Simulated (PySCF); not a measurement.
Constitutional and geometric isomers with formula C3H9N. Gas-phase values, no solvent. One relaxed conformer stands for each flexible species; it need not be the lowest. Strings in code marks are SMILES.

Computed with B3LYP-D3(BJ)/def2-TZVP in PySCF. All candidates: neutral, multiplicity 1. B3LYP has the VWN-RPA correlation part, as in Gaussian. Delta-SCF ions had no search for a lower state. Excitations are Tamm–Dancoff values on a coarser integration grid. The basis has no diffuse functions, so Rydberg states are missing or too high.

```json
{
 "HOMO–LUMO gap": "6.77 eV",
 "vertical ionisation energy (Delta-SCF)": "8.34 eV",
 "T1 excitation (TDA)": "5.61 eV"
}
```

Question: Name which member has these values.
A) `CC(C)N` (C–C–N–H torsion 62°)
B) `CN(C)C`
C) `CCCN` (C–C–C–N torsion -63°, C–C–N–H torsion 62°)
D) `CCNC` (C–C–N–C torsion 64°)

Answer: B, `CN(C)C`. The others give `CCCN` (C–C–C–N torsion -63°, C–C–N–H torsion 62°): 7.22 eV, 9.21 eV, 5.82 eV; `CCNC` (C–C–N–C torsion 64°): 6.87 eV, 8.56 eV, 5.57 eV; `CC(C)N` (C–C–N–H torsion 62°): 7.24 eV, 9.25 eV, 5.87 eV
